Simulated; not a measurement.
The input, for the program:

```yaml
crystal:
  periodic: [false, false, false]
  atoms:
    - {symbol: Co, position_ang: [0.000000, 0.000000, 0.000000]}
    - {symbol: C, position_ang: [0.000000, 0.000000, 1.616400]}
basis:
  gaussian: {orbitals: def2-mTZVP, fitting: {mean_field: def2-universal-jkfit}}
total_charge: 1
magnetization: {spin_polarized: true, initial_magnetization: 0}
correlation: {method: mp2, electrons: outside_noble_gas}
output: {forces: true}
```

```sh
$ dft run in.yaml --threads 1 --pin off --events-out ev --progress --plain --max-ram 2393MiB
```

Log:

```
339 factors; integrals over basis functions are off by at most 1.4e-1 eV
mean field evaluation 1: about -38529.4232 eV, gradient 1.7e2 eV
mean field evaluation 2: about -37930.3002 eV, gradient 3.6e2 eV
mean field evaluation 4: about -38562.0834 eV, gradient 1.3e2 eV
mean field evaluation 8: about -38600.6829 eV, gradient 1.5e0 eV
mean field evaluation 16: about -38602.2815 eV, gradient 1.6e0 eV
mean field evaluation 32: about -38604.9191 eV, gradient 3.1e0 eV
mean field evaluation 64: about -38604.1123 eV, gradient 9.4e0 eV
mean field evaluation 96: about -38607.7873 eV, gradient 4.3e-2 eV
mean field evaluation 128: about -38608.0035 eV, gradient 3.6e-1 eV
mean field evaluation 160: about -38486.8229 eV, gradient 1.7e2 eV
mean field evaluation 192: about -38604.8220 eV, gradient 1.4e0 eV
mean field evaluation 224: about -38607.9522 eV, gradient 2.9e0 eV
mean field evaluation 256: about -38607.1651 eV, gradient 9.5e-1 eV
mean field evaluation 288: about -38607.7552 eV, gradient 2.9e-5 eV
mean field evaluation 320: about -38600.6834 eV, gradient 1.5e0 eV
mean field -38608.00575677 eV, -1418.8180421152 hartree, gradient 4.7e-7 eV, S^2 2.691256; 29 other end points of the search recorded, 0 dependent functions left out
10 core orbitals not correlated: weight in the atoms' cores, before any rotation towards them, 0.999 or more for the frozen orbitals, at most 0.000 for the correlated occupied ones
reference -38608.00575677 eV, -1418.8180421152 hartree; 6, 6 occupied and 36, 36 virtual orbitals, 339 factors
second order -6.10327193 eV of doubles, -0.00000000 eV of singles
the calculation of the forces begins
Total energy: -38614.10902870 eV, -1419.0423332217 hartree
Atom 0 at     0.000000     0.000000     0.000000 Å, force    -0.000000     0.000000    -3.526163 eV/Å
Atom 1 at     0.000000     0.000000     1.616400 Å, force     0.000000    -0.000000     3.526163 eV/Å
Dipole moment:    -0.000000    -0.000000    -0.594294 e Å
```

Forces (eV/Å):
```
Co   0.000  0.000 -3.526
C    0.000  0.000  3.526
```

Ran on 1 thread of Arm Neoverse N1, shared host: 17 s wall, 0.1 GiB peak host memory.
